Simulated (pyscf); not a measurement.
H₃C–O–O• + CH₄ -> H₃C–O–OH + CH₃•, a hydrogen abstraction (doublet surface; C–H broken, H–O formed). Structures and frequencies: ωB97X-D3(BJ)/def2-SVP in PySCF. Energies in kcal/mol from the separated reactants.

Small-basis levels: PySCF, no dispersion term, spherical d functions. AM1 to PM7: differences of heats of formation from MOPAC, which are fitted to 298 K values and so differ in kind from electronic energies by zero-point and thermal terms. GFN2-xTB: tblite. Open shells are spin-unrestricted. 

```tsv
level	barrier	reaction energy
HF/STO-3G	52.7	+49.0
HF/3-21G	35.3	+20.7
HF/6-31G*	44.9	+26.7
PBE/6-31G*	23.8	+32.3
PBE/def2-SVP	[?]	+28.7
GFN2-xTB	7.8	+13.5
AM1	25.4	+10.9
PM3	[?]	+3.4
PM6	26.5	+14.0
ωB97M-D3(BJ)/def2-TZVP	[?]	+24.3
```

Q: What belongs in the gaps?

A: 
- PBE/def2-SVP, barrier: 20.9
- PM3, barrier: 20.9
- ωB97M-D3(BJ)/def2-TZVP, barrier: 29.2

Against the last row the barrier runs from -21.5 (GFN2-xTB) to +23.5 kcal/mol (HF/STO-3G). At PBE/6-31G*, PBE/def2-SVP, GFN2-xTB this geometry lies under one side, so the entry may be no barrier of that level: it is a single point on another level's saddle. ωB97M-D3(BJ)/def2-TZVP has limits of its own. H₃C–O–O• lies 49.2 kcal/mol over its isomer HO–CH•–OH (electronic energy, ωB97M-D3(BJ)/def2-TZVP). H₃C–O–OH lies 63.6 kcal/mol over its isomer HO–CH₂–OH (electronic energy, ωB97M-D3(BJ)/def2-TZVP). One saddle was located; it need not be the lowest between these sides. The angle at the transferred H is 174°.
